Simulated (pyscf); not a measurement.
Thermochemistry of product channels of H₂Al–AsH₂ + AsH₃ on the singlet surface, in kcal/mol, from ωB97M-D3(BJ)/def2-TZVP energies (ideal gas, 1 atm, RRHO with modes under 100 cm⁻¹ raised to 100, one conformer, R ln 2 for chiral ones without a mode under 150 cm⁻¹). Optimised with ωB97X-D3(BJ)/def2-SVP in PySCF.

| products | ΔE | ΔH(298 K) | ΔG(600 K) | ΔG(1200 K) |
|---|---|---|---|---|
| H₂As–AlH–AsH₂ + H₂ | ? | -9.9 | -6.3 | -4.7 |
| H₂Al–AsH–AsH₂ + H₂ | ? | -7.6 | -1.8 | +2.2 |

Q: Some entries are withheld; supply them.

A: 
- H₂As–AlH–AsH₂ + H₂, ΔE: -9.4
- H₂Al–AsH–AsH₂ + H₂, ΔE: -7.0

The channel to H₂Al–AsH–AsH₂ + H₂ turns unfavourable between 298 and 1200 K (ΔG from -4.5 kcal/mol to +2.2 kcal/mol).

The conformer of H₂Al–AsH–AsH₂ used here is no open chain: its end As also bends back into contact with Al, which nearly closes a three-membered ring.

These are energies of the channels, which say nothing of barriers. Elements up to Kr have no core potential and no relativistic terms here.
